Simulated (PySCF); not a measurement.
Isomers of [C4H6NO]+ (charge +1), one GFN2-xTB conformer each. Single-point energies are computed at PBE0/pcSseg-1 (PySCF, gas phase, no added dispersion term), electronic only.

```json
{"SMILES": "C[n+]1ccoc1", "GFN2-xTB relative energy (kJ/mol)": "0.0"}
{"SMILES": "C[N+]#CCC=O", "GFN2-xTB relative energy (kJ/mol)": "192.3"}
```

Conformers: `[CH3:1][N+:2]#[C:3][CH2:4][CH:5]=[O:6]` (charge +1) with C3–C4–C5–O6 0°.

Q: What does PBE0/pcSseg-1 give for the same structures?

A: 
```
     SMILES  PBE0/pcSseg-1 E (Eh)  PBE0/pcSseg-1 (kJ/mol)  GFN2-xTB (kJ/mol)  point group
C[n+]1ccoc1            -285.37823                     0.0                0.0      near Cs
C[N+]#CCC=O            -285.33545                   112.3              192.3      near Cs
```

Both levels put the same isomer lowest. 

Q: Which frontier levels and rotational constants go with these structures?

A: 
```json
{"SMILES": "C[n+]1ccoc1", "HOMO (eV, PBE0/pcSseg-1)": "-13.31", "LUMO (eV)": "-6.34", "A, B, C (MHz)": "9339, 3611, 2647"}
{"SMILES": "C[N+]#CCC=O", "HOMO (eV, PBE0/pcSseg-1)": "-12.71", "LUMO (eV)": "-6.27", "A, B, C (MHz)": "8723, 1959, 1633"}
```

Time and hardware: of two timed runs behind this (PBE0/pcSseg-1 NMR shielding; inputs of 12 atoms), the shorter took 11 s of wall time and the longer 12 s, on one thread of Intel Xeon Platinum 8559C (where recorded). Some hosts were shared with other jobs.
